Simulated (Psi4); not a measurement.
**PBE0/def2-SVP (density fitting) run of [NO2]− (nitrite)**

Aim: molecular dynamics of [NO2]− (nitrite). The job is set up through an ASE script.

The calculation is run with Psi4 1.11.

## (1) Starting point

[NO2]− has 3 atoms, charge -1, and is taken as a singlet. SMILES: `O=N[O-]`. Geometry: relaxed at GFN2-xTB. The run starts from this shape.

Bond lengths: O1–N2 1.272 Å, N2–O3 1.272 Å. Angles: O1–N2–O3 117.3°.

## (2) Molecular dynamics at PBE0/def2-SVP (density fitting)

File run.py:

```python
import numpy as np
from ase.calculators.psi4 import Psi4
from ase import Atoms
from ase import units
from ase.md.velocitydistribution import MaxwellBoltzmannDistribution, Stationary
from ase.md.verlet import VelocityVerlet

atoms = Atoms(['O', 'N', 'O'], positions=[
    [0.332300, 1.015250, 0.295330],
    [0.330220, -0.248730, 0.154080],
    [-0.662520, -0.766520, -0.449410],
])
calc = Psi4(atoms=atoms, method='pbe0', basis='def2-SVP', memory='1600MB', num_threads=1, charge=-1, multiplicity=1, label='calc')
atoms.calc = calc

MaxwellBoltzmannDistribution(atoms, temperature_K=100.0, rng=np.random.default_rng(401))
Stationary(atoms)
dyn = VelocityVerlet(atoms, 0.5 * units.fs)
def show():
    ep, ek = atoms.get_potential_energy(), atoms.get_kinetic_energy()
    print(f'step {dyn.nsteps:3d}  Epot {ep:14.6f}  Ekin {ek:9.6f}  Etot {ep + ek:14.6f} eV  T {atoms.get_temperature():7.1f} K')
dyn.attach(show)
dyn.run(25)
```

Command:

```bash
$ python run.py
```

calc.dat:

```text
gradient() will perform analytic gradient computation.

   => Loading Basis Set <=

    Name: DEF2-SVP
    Role: ORBITAL
    Keyword: BASIS

         ---------------------------------------------------------
                                   SCF
                              RKS Reference
                        1 Threads,   1525 MiB Core
         ---------------------------------------------------------

  ==> Geometry <==

    Molecular point group: c1
    Full point group: C1

    Geometry (in Angstrom), charge = -1, multiplicity = 1:

       Center              X                  Y                   Z               Mass
    ------------   -----------------  -----------------  -----------------  -----------------
         O            0.318720570721     0.960975390513     0.319015951670    15.994914619570
         N            0.355701956101    -0.248248706009     0.130880384219    14.003074004430
         O           -0.630127097938    -0.743641001151    -0.433597851576    15.994914619570

  Running in c1 symmetry.

  Rotational constants: A =      4.07977  B =      0.48207  C =      0.43113 [cm^-1]
  Rotational constants: A = 122308.51224  B =  14452.03756  C =  12924.83260 [MHz]
  Nuclear repulsion =   64.312063177075956

  Charge       = -1
  Multiplicity = 1
  Electrons    = 24
  Nalpha       = 12
  Nbeta        = 12

  ==> Algorithm <==

  SCF Algorithm Type is DF.
  DIIS enabled.
  MOM disabled.
  Fractional occupation disabled.
  Guess Type is SAD.
  Energy threshold   = 1.00e-08
  Density threshold  = 1.00e-08
  Integral threshold = 1.00e-12

  ==> Primary Basis <==

  Basis Set: DEF2-SVP
    Blend: DEF2-SVP
    Number of shells: 18
    Number of basis functions: 42
    Number of Cartesian functions: 45
    Spherical Harmonics?: true
    Max angular momentum: 2

  ==> DFT Potential <==

   => LibXC <=

    Version 7.1.2

   => Composite Functional: PBE0 <=

[... 95 lines left out ...]
                           Total Energy        Delta E     RMS |[F,P]|
[... 2 lines left out ...]
   @DF-RKS iter   1:  -204.61110246484336   -2.75710e-01   1.45381e-02 DIIS/ADIIS
[... 1 line left out ...]
   @DF-RKS iter   3:  -204.74244480422939   -1.95462e-01   3.30519e-03 DIIS/ADIIS
[... 1 line left out ...]
   @DF-RKS iter   5:  -204.75026114115218   -9.21376e-05   5.18536e-04 DIIS/ADIIS
[... 1 line left out ...]
   @DF-RKS iter   7:  -204.75044770578805   -1.59879e-06   2.73653e-06 DIIS
[... 1 line left out ...]
   @DF-RKS iter   9:  -204.75044771081625   -1.29120e-10   4.91576e-08 DIIS
[... 1 line left out ...]
  Energy and wave function converged.
[... 30 lines left out ...]
  @DF-RKS Final Energy:  -204.75044771081792
[... 4 lines left out ...]
    One-Electron Energy =                -415.8803473140342817
[... 1 line left out ...]
    DFT Exchange-Correlation Energy =     -18.2990964246575771
[... 1 line left out ...]
    VV10 Nonlocal Energy =                  0.0000000000000000
[... 15 lines left out ...]
 Dipole X            :          0.0822173           -0.0025294            0.0796879
[... 1 line left out ...]
 Dipole Z            :          0.0366331           -0.0009307            0.0357024
[... 23 lines left out ...]
  Nuclear repulsion =   64.312063177075956

  ==> Basis Set <==

  Basis Set: DEF2-SVP
    Blend: DEF2-SVP
    Number of shells: 18
    Number of basis functions: 42
    Number of Cartesian functions: 45
    Spherical Harmonics?: true
    Max angular momentum: 2

  ==> DFJKGrad: Density-Fitted SCF Gradients <==

    Gradient:                    1
    J tasked:                  Yes
    K tasked:                  Yes
    wK tasked:                  No
    Integrals threads:           1
    Memory [MiB]:             1144
    Schwarz Cutoff:          1E-12
    Fitting Condition:       1E-10

   => Auxiliary Basis Set <=

  Basis Set: (DEF2-SVP AUX)
    Blend: DEF2-UNIVERSAL-JKFIT
    Number of shells: 75
    Number of basis functions: 231
    Number of Cartesian functions: 279
    Spherical Harmonics?: true
    Max angular momentum: 4

  ==> DFT Potential <==

   => LibXC <=

    Version 7.1.2

   => Composite Functional: PBE0 <=

    PBE0 Hyb-GGA Exchange-Correlation Functional

    Deriv               =              1
    GGA                 =           TRUE
    Meta                =          FALSE

    Exchange Hybrid     =           TRUE
    MP2 Hybrid          =          FALSE

   => Exchange Functionals <=

    0.7500   Perdew, Burke & Ernzerhof

   => Exact (HF) Exchange <=

    0.2500               HF

   => Correlation Functionals <=

    1.0000   Perdew, Burke & Ernzerhof

   => LibXC Density Thresholds  <==

    XC_HYB_GGA_XC_PBEH:  1.00E-15

   => Molecular Quadrature <=

    Radial Scheme          =       TREUTLER
    Pruning Scheme         =           NONE
    Nuclear Scheme         =       TREUTLER

    Blocking Scheme        =         OCTREE
    BS radius alpha        =              1
    Pruning alpha          =              1
    Radial Points          =             75
    Spherical Points       =            302
    Total Points           =          63436
    Total Blocks           =            535
    Max Points             =            252
    Max Functions          =             42
    Weights Tolerance      =       1.00E-15

  -Total Gradient:
     Atom            X                  Y                   Z
    ------   -----------------  -----------------  -----------------
       1       -0.002362963994    -0.032473792651    -0.006686567152
       2       -0.009467868884     0.022412113391    -0.000789444049
       3        0.011836560772     0.010065226682     0.007479405011

	total time  =          0 seconds =       0.00 minutes
```

The script printed:

```text
step   0  Epot   -5571.523498  Ekin  0.033286  Etot   -5571.490212 eV  T    85.8 K
step   1  Epot   -5571.527929  Ekin  0.037699  Etot   -5571.490230 eV  T    97.2 K
step   2  Epot   -5571.532501  Ekin  0.042252  Etot   -5571.490249 eV  T   109.0 K
step   3  Epot   -5571.536917  Ekin  0.046650  Etot   -5571.490267 eV  T   120.3 K
step   4  Epot   -5571.540890  Ekin  0.050606  Etot   -5571.490284 eV  T   130.5 K
step   5  Epot   -5571.544156  Ekin  0.053859  Etot   -5571.490297 eV  T   138.9 K
step   6  Epot   -5571.546509  Ekin  0.056202  Etot   -5571.490306 eV  T   144.9 K
step   7  Epot   -5571.547810  Ekin  0.057501  Etot   -5571.490309 eV  T   148.3 K
step   8  Epot   -5571.548015  Ekin  0.057710  Etot   -5571.490305 eV  T   148.8 K
step   9  Epot   -5571.547175  Ekin  0.056879  Etot   -5571.490296 eV  T   146.7 K
step  10  Epot   -5571.545436  Ekin  0.055156  Etot   -5571.490280 eV  T   142.2 K
step  11  Epot   -5571.543028  Ekin  0.052768  Etot   -5571.490261 eV  T   136.1 K
step  12  Epot   -5571.540243  Ekin  0.050004  Etot   -5571.490239 eV  T   129.0 K
step  13  Epot   -5571.537400  Ekin  0.047183  Etot   -5571.490217 eV  T   121.7 K
step  14  Epot   -5571.534813  Ekin  0.044614  Etot   -5571.490198 eV  T   115.1 K
step  15  Epot   -5571.532750  Ekin  0.042567  Etot   -5571.490183 eV  T   109.8 K
step  16  Epot   -5571.531411  Ekin  0.041238  Etot   -5571.490173 eV  T   106.3 K
step  17  Epot   -5571.530901  Ekin  0.040732  Etot   -5571.490169 eV  T   105.0 K
step  18  Epot   -5571.531227  Ekin  0.041057  Etot   -5571.490170 eV  T   105.9 K
step  19  Epot   -5571.532303  Ekin  0.042129  Etot   -5571.490175 eV  T   108.6 K
step  20  Epot   -5571.533969  Ekin  0.043787  Etot   -5571.490182 eV  T   112.9 K
step  21  Epot   -5571.536012  Ekin  0.045822  Etot   -5571.490190 eV  T   118.2 K
step  22  Epot   -5571.538201  Ekin  0.048004  Etot   -5571.490197 eV  T   123.8 K
step  23  Epot   -5571.540304  Ekin  0.050102  Etot   -5571.490202 eV  T   129.2 K
step  24  Epot   -5571.542118  Ekin  0.051913  Etot   -5571.490205 eV  T   133.9 K
step  25  Epot   -5571.543471  Ekin  0.053266  Etot   -5571.490205 eV  T   137.4 K
```

Run time: 51 s. Hardware: 1 thread of Intel Xeon Platinum 8375C at 2.90GHz (Ice Lake), shared host; peak memory 0.5 GiB.

Steps, from the record of the run:

| step | potential energy change (eV) | largest force (eV/Å) |
| --- | --- | --- |
| 0 | 0.0000 | 1.6862 |
| 2 | -0.0090 | 1.6636 |
| 4 | -0.0174 | 1.5630 |
| 6 | -0.0230 | 1.3861 |
| 8 | -0.0245 | 1.3070 |
| 10 | -0.0219 | 1.6749 |
| 12 | -0.0167 | 1.9995 |
| 14 | -0.0113 | 2.2038 |
| 16 | -0.0079 | 2.2458 |
| 18 | -0.0077 | 2.1235 |
| 20 | -0.0105 | 1.8880 |
| 22 | -0.0147 | 1.5775 |
| 24 | -0.0186 | 1.6642 |
| 25 | -0.0200 | 1.7092 |

## (3) Summary of results

At PBE0/def2-SVP (density fitting):

| quantity | value |
| --- | --- |
| potential energy of the last frame | -204.75045 Eh |

In words: The HOMO of this anion lies above zero, so its frontier levels hang on the basis. The HOMO lies at positive energy, 1.43 eV: either the electron is unbound or self-interaction and a compact basis push the level up; values depend on the basis.
